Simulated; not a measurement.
**Match the barriers**

Saddle point of C₂H₄Cl₂, closed shell (CCl₂ + CH₄ → C₂H₄Cl₂ (CC(Cl)Cl); bonds formed: C1–H4, C1–C5; bonds broken: H4–C5), PBE0-D4/def2-TZVP structure:

```
8
angstrom
C -0.3238 -1.2357 0.0864
Cl 1.2610 -1.7217 0.5867
Cl -0.5592 -1.3992 -1.6212
H -0.6728 -0.1725 0.5292
C 0.0026 0.9431 0.1357
H 0.8247 0.8286 -0.5587
H 0.3135 1.2759 1.1242
H -0.8460 1.4814 -0.2822
```

Program: an electronic-structure code. Basis: def2-TZVPP, with def2-QZVPP for the basis limit. Cores are frozen in the correlated methods. Extrapolation: Hartree–Fock as exp(−7.88 √X), correlation as X^−2.97. Four methods, as single points on the PBE0-D4 structures, gave these electronic barriers from the start structure: 61.6, 67.5, 88.9, 163.1 kJ/mol.

(1) The methods were, in alphabetical order, CCSD(T), HF, PBE-D4, r2SCAN-D4. Which gave which? (A judgement: the text doesn't fix the answer.)

The T1 diagnostic stays at or below 0.018. The restricted Hartree–Fock reference is unstable towards an unrestricted one at one or more of these structures. The start structure is not quite a true minimum (one mode of 36i cm⁻¹).

## Answers

(1) By the calculation: PBE-D4 61.6; r2SCAN-D4 67.5; CCSD(T) 88.9; HF 163.1 kJ/mol. For comparison, CCSD(T) at an estimated basis limit (MP2 extrapolated from triple and quadruple zeta, plus CCSD(T) − MP2 in triple zeta) gives 83.4 kJ/mol.

For scale, one of the runs: CCSD(T)/def2-TZVPP, 202 basis functions, launched by `dft run in.yaml --threads 4 --pin off --events-out ev --progress --plain --max-ram 9574MiB`. Hardware: 4 CPU threads of an AMD EPYC 9B45, shared host. Wall time 14 s; peak host memory 2.5 GiB.
